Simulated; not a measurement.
Input file:

```yaml
crystal:
  periodic: [false, false, false]
  atoms:
    - {symbol: N, position_ang: [0.000000, 0.000000, 0.357667]}
    - {symbol: Mg, position_ang: [0.000000, 0.000000, -1.726333]}
    - {symbol: H, position_ang: [0.000000, 0.000000, 1.368667]}
basis:
  gaussian: {orbitals: 6-31G}
magnetization: {spin_polarized: true, initial_magnetization: 2}
hamiltonian: {pseudopotentials: {relativity: none}}
correlation: {method: bccd, electrons: outside_noble_gas, diis_vectors: 2}
accuracy: high
```

```sh
$ dft run in.yaml --threads 1 --pin off --events-out ev --progress --plain --max-ram 2393MiB
```

Output:

```
527 factors; integrals over basis functions are off by at most 3.2e-9 eV
mean field evaluation 1: about -6924.5532 eV, gradient 1.6e1 eV
mean field evaluation 2: about -6924.5850 eV, gradient 1.6e1 eV
mean field evaluation 4: about -6926.4105 eV, gradient 1.7e0 eV
mean field evaluation 8: about -6926.4938 eV, gradient 2.1e-1 eV
mean field evaluation 16: about -6926.4952 eV, gradient 2.2e-8 eV
mean field evaluation 32: about -6923.9260 eV, gradient 1.0e1 eV
mean field evaluation 64: about -6926.4929 eV, gradient 2.2e-1 eV
mean field evaluation 96: about -6925.8192 eV, gradient 3.2e-1 eV
mean field evaluation 128: about -6926.4489 eV, gradient 1.4e0 eV
mean field evaluation 160: about -6925.6915 eV, gradient 6.9e-3 eV
...
mean field -6926.49517287 eV, -254.5440026558 hartree, gradient 2.1e-8 eV, S^2 2.008788; 10 other end points of the search recorded, 0 dependent functions left out
determinant -6926.49517287 eV, -254.5440026558 hartree, with singles and doubles -6929.38280961 eV, -254.6501213486 hartree
determinant -6925.69148517 eV, -254.5144676776 hartree, with singles and doubles -6928.43003645 eV, -254.6151075809 hartree
determinant -6923.51426639 eV, -254.4344563633 hartree, with singles and doubles -6925.58961566 eV, -254.5107240421 hartree
determinant -6923.35282162 eV, -254.4285233773 hartree, with singles and doubles -6925.75611193 eV, -254.5168426672 hartree
6 core orbitals not correlated: weight in the atoms' cores, before any rotation towards them, 1.000 or more for the frozen orbitals, at most 0.000 for the correlated occupied ones
reference -6926.49517287 eV, -254.5440026558 hartree; 5, 3 occupied and 13, 15 virtual orbitals, 527 factors
second order -2.52417067 eV of doubles, -0.00000000 eV of singles
...
cycle  22  -2.87023799 eV  change   -6.3e-8 eV  update   3.6e-8
cycle  23  -2.87023781 eV  change    1.8e-7 eV  update   6.3e-8
cycle  24  -2.87023781 eV  change    1.9e-9 eV  update   2.6e-8
cycle  25  -2.87023780 eV  change    7.0e-9 eV  update   1.5e-8
cycle  26  -2.87023781 eV  change   -9.2e-9 eV  update   8.6e-9
cycle  27  -2.87023781 eV  change   -3.6e-9 eV  update   5.2e-9
cycle  28  -2.87023782 eV  change   -4.6e-9 eV  update   3.1e-9
cycle  29  -2.87023782 eV  change  -6.3e-10 eV  update   2.0e-9
cycle  30  -2.87023782 eV  change   -1.2e-9 eV  update   1.3e-9
cycle  31  -2.87023782 eV  change  -2.1e-10 eV  update  9.2e-10
Total energy: -6929.36541069 eV, -254.6494819501 hartree
```

Ran on 1 thread of Arm Neoverse V2, shared host: 1.3 s wall, 0.15 GiB peak host memory.
